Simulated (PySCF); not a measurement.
A side-by-side comparison of computed properties.

First species: C8H11N.
SMILES: `CC/C=C(\C=C\C)C#N`

Second species: C₈H₁₁N.
Z-matrix (Å and degrees, PBE0-D3(BJ)/def2-SVP geometry), rows numbered from 1:
```
C 
N   1  1.4374
C   2  1.4374  1  118.98
C   2  1.3797  1  119.57  3   164.21
C   4  1.4125  2  121.42  1     7.75
C   5  1.3907  4  120.95  2   178.89
C   6  1.3935  5  121.20  4     0.53
C   7  1.3936  6  118.37  5     0.27
C   8  1.3906  7  121.21  6    -0.27
H   1  1.0975  2  109.29  3    18.76
H   1  1.1082  2  113.09  3  -101.55
H   1  1.1028  2  111.51  3   137.11
H   3  1.0975  2  109.29  1   -18.60
H   3  1.1029  2  111.52  1  -136.96
H   3  1.1082  2  113.07  1   101.71
H   5  1.0896  4  120.31  2    -1.08
H   6  1.0933  5  118.81  4  -179.76
H   7  1.0917  6  120.82  5   179.85
H   8  1.0933  7  119.98  6   179.42
H   9  1.0896  4  120.30  2     1.08
```

Levels: wB97X-D/def2-SVPD for dipole moment, HOMO energy, LUMO energy, HOMO–LUMO gap, static isotropic polarisability and electronic spatial extent ⟨r²⟩ about the centre of nuclear charge; TDDFT wB97X-D/def2-SVPD for lowest singlet excitation; TDA wB97X-D/def2-SVPD for lowest triplet excitation (Tamm–Dancoff); ΔSCF wB97X-D/def2-SVPD for vertical ionisation energy; PBE0-D3(BJ)/def2-SVP for rotational constant A and rotational constant C. Geometries: PBE0-D3(BJ)/def2-SVP. All species are isolated and taken at one optimised geometry, non-relativistic unless stated. Electronic properties by PySCF.

The conformers computed, where there is a choice (atom-mapped SMILES and torsion angles):
- `[CH3:1]/[CH:2]=[CH:3]/[C:4]([C:5]#[N:6])=[CH:7]\[CH2:8][CH3:9]`: C2–C3–C4–C5 0°, C4–C7–C8–C9 -120°
- `[CH3:1][N:2]([CH3:3])[c:4]1[cH:5][cH:6][cH:7][cH:8][cH:9]1`: C1–N2–C4–C5 8°

(1) Which has the higher vertical ionisation energy?

(2) Which of the two has the higher ⟨r²⟩, and by how much?

(3) Which has the higher HOMO–LUMO gap?

(4) Which of the two has the higher dipole moment, and by how much?

(5) Which has the higher static isotropic polarisability?

(6) Which of the two has the higher T1 energy, and by how much?

(7) Which has the higher rotational constant A?

(8) Which of the two has the higher HOMO energy, and by how much?

Answers

(1) The first: 8.63 eV against 7.23 eV, a difference of 1.40 eV.

(2) The first: 1729 bohr² against 1286 bohr², a difference of 443 bohr².

(3) The second: 8.96 eV against 8.79 eV, a difference of 0.17 eV.

(4) The first: 4.63 D against 2.01 D, a difference of 2.62 D.

(5) The first: 110.3 au against 105.4 au, a difference of 4.9 au.

(6) The second: 3.94 eV against 3.02 eV, a difference of 0.92 eV.

(7) The second: 3.501 GHz against 1.929 GHz, a difference of 1.572 GHz.

(8) The second: -7.24 eV against -8.59 eV, a difference of 1.35 eV.

On the first: The polarisability is 16.35 Å³ as a volume (1 au = 0.148185 Å³), or 1.67 au for each of the 66 electrons. The vertical singlet–triplet gap S1 − T1 is 2.29 eV (TDDFT singlet less Tamm–Dancoff triplet; S1: HOMO→LUMO, weight 0.97; T1: HOMO→LUMO, weight 0.91).

On the second: The vertical singlet–triplet gap S1 − T1 is 0.79 eV (TDDFT singlet less Tamm–Dancoff triplet; S1: HOMO→LUMO, weight 0.90; T1: HOMO→LUMO+1, weight 0.64). The ΔSCF ionisation energy falls short of −ε(HOMO) by 0.01 eV with wB97X-D.

Wall time of the runs with 20 atoms in the input: PBE0-D3(BJ)/def2-SVP geometry optimisation (2 runs), 54 to 99 s each; TDDFT wB97X-D/def2-SVPD (2 runs), 2.5 to 2.7 min each. They ran on one thread (processor not recorded). This isn't a like-for-like benchmark.
